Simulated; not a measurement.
Ideal-gas functions of C$_{3}$H$_{3}$NO, SMILES `c1cnoc1` at 400 K and 1 bar, from a frequency run at PBE0-D4/def2-TZVP.

Molar mass 69.06 g/mol, point group Cs (symmetry number 1), electronic degeneracy 1, moments of inertia 50.785, 51.77, 102.556 u Å². Harmonic wavenumbers (cm⁻¹, unscaled): 618, 662, 790, 885, 920, 928, 932, 951, 1052, 1141, 1171, 1261, 1418, 1489, 1622, 3259, 3278, 3304.

Use S(trans) = R[1.5 ln M + 2.5 ln T − 1.1517]; rotational temperatures θ = 24.2544 K / I; S(rot) = R[ln(√π/σ · √(T³/θAθBθC)) + 1.5]; for each mode x = 1.438777 ν̃/T, S = R[x/(eˣ − 1) − ln(1 − e⁻ˣ)] and H = RT x/(eˣ − 1); 1 cm⁻¹ = 0.0119627 kJ/mol; R = 8.31446 J/(mol·K).

**Question.** By hand: the entropy, in J/(mol·K).

**Answer.** Translation 167.8. Rotation: θ = 0.4776, 0.4685, 0.2365 K, giving 104.2. Vibration, mode by mode: 3.20, 2.82, 1.96, 1.50, 1.35, 1.32, 1.31, 1.24, 0.92, 0.71, 0.65, 0.50, 0.31, 0.25, 0.17, 0.00, 0.00, 0.00, in all 18.2. Electronic 0.0. Sum 290.2 J/(mol·K).

**Question.** By hand: H − E and G − E in kJ/mol, counted from the electronic energy.

**Answer.** Zero-point energy ½ × 25681 × 0.0119627 = 153.6; thermal vibration 5.5; translation, rotation and pV give 4 RT = 13.3. H − E = 172.4 kJ/mol, and G − E = 172.4 − 400 × 290.2/1000 = 56.3 kJ/mol.

Vibration gives 6 % of the entropy.

Wall times of runs on this molecule (8 atoms): PBE0-D4/def2-TZVP relaxation, 10 s; PBE0-D4/def2-TZVP vibrational analysis, 50 s. They ran on 4 threads of Arm Neoverse V2. The hosts were shared with other jobs. The program was a development build.
